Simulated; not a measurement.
in.yaml

```yaml
crystal:
  periodic: [false, false, false]
  atoms:
    - {symbol: Ge, position_ang: [0.084376, 0.005225, 2.092498]}
    - {symbol: Si, position_ang: [-0.080498, 0.013599, -0.212209]}
    - {symbol: N, position_ang: [-0.003878, -0.018825, -1.880289]}
basis:
  gaussian: {orbitals: cc-pVDZ}
magnetization: {spin_polarized: true, initial_magnetization: 3}
hamiltonian: {xc: {name: PBE}}
correlation: {method: ccsd_t, electrons: outside_noble_gas}
scf: {lower_state_search: off}
```

```sh
$ dft run in.yaml --threads 1 --pin off --events-out ev --progress --plain --max-ram 2393MiB
```

Output:

```
these checks for a lower state are left out or cut short: stability, starts, cluster_reference, orbital_swaps, neighbouring_geometries, increment
650 factors; integrals over basis functions are off by at most 6.3e-4 eV
mean field evaluation 1: about -65845.0517 eV, gradient 6.0e1 eV
mean field evaluation 2: about -65845.0503 eV, gradient 6.0e1 eV
mean field evaluation 4: about -65859.5477 eV, gradient 3.3e1 eV
mean field evaluation 8: about -65866.1905 eV, gradient 1.3e0 eV
mean field evaluation 16: about -65866.2008 eV, gradient 1.5e-3 eV
mean field -65866.20077693 eV, -2420.5382328377 hartree, gradient 5.2e-6 eV, S^2 3.762948; 0 other end points of the search recorded, 0 dependent functions left out
20 core orbitals not correlated: weight in the atoms' cores, before any rotation towards them, 0.999 or more for the frozen orbitals, at most 0.000 for the correlated occupied ones
reference -65811.78387323 eV, -2418.5384485119 hartree; 8, 5 occupied and 31, 34 virtual orbitals, 650 factors
second order -8.24934501 eV of doubles, -0.60143422 eV of singles
cycle   1  -8.23081611 eV  change    6.0e-1 eV  update   1.7e-1
cycle   2  -8.71229248 eV  change   -4.8e-1 eV  update   1.1e-1
cycle   3  -8.84034015 eV  change   -1.3e-1 eV  update   2.0e-2
cycle   4  -8.86491148 eV  change   -2.5e-2 eV  update   9.4e-3
cycle   5  -8.87004853 eV  change   -5.1e-3 eV  update   4.8e-3
cycle   6  -8.87191115 eV  change   -1.9e-3 eV  update   2.4e-3
cycle   7  -8.87139505 eV  change    5.2e-4 eV  update   1.1e-3
cycle   8  -8.87167657 eV  change   -2.8e-4 eV  update   5.6e-4
cycle   9  -8.87188597 eV  change   -2.1e-4 eV  update   3.1e-4
cycle  10  -8.87174633 eV  change    1.4e-4 eV  update   1.7e-4
cycle  11  -8.87172050 eV  change    2.6e-5 eV  update   9.0e-5
cycle  12  -8.87180818 eV  change   -8.8e-5 eV  update   4.7e-5
cycle  13  -8.87176588 eV  change    4.2e-5 eV  update   2.7e-5
cycle  14  -8.87177929 eV  change   -1.3e-5 eV  update   1.5e-5
cycle  15  -8.87178170 eV  change   -2.4e-6 eV  update   7.1e-6
perturbative correction -0.50505277 eV, -0.0185603471 hartree
Total energy: -65821.16070771 eV, -2418.8830408231 hartree
Checks for a lower state left out: stability, starts, cluster_reference, orbital_swaps, neighbouring_geometries, increment
```

Ran on 1 thread of Arm Neoverse V1, shared host: 2.9 s wall, 0.25 GiB peak host memory.
